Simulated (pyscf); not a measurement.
Optimised with ωB97X-D3(BJ)/def2-SVP in PySCF. Correlated levels are frozen-core, on RHF or UHF. ΔMP2 is the change of the MP2 total energy from the triple- to the quadruple-zeta basis.

SMILES: FC(F)F
```xyz
5

F     -0.0552     0.2341     0.5041
C     -1.1553    -0.4549     0.1995
F     -0.8035    -1.5294    -0.5070
F     -1.9421     0.3118    -0.5558
H     -1.6839    -0.7578     1.1192
```

List the bond dissociation enthalpies at 298 K of F–CH(F)–F from CCSD(T)/def2-TZVPP + ΔMP2(QZVPP), from the weakest bond up.

C–H to F–C•(F)–F + H•: 4.63 eV; C–F to F• + F–CH•–F: 5.49 eV. Ring and multiple bonds, and those that leave no two simple radicals, are not listed. The CCSD(T) − MP2 part came from the unnamed code, without density fitting, on the same reference. Left out: the spin-orbit lowering of F.
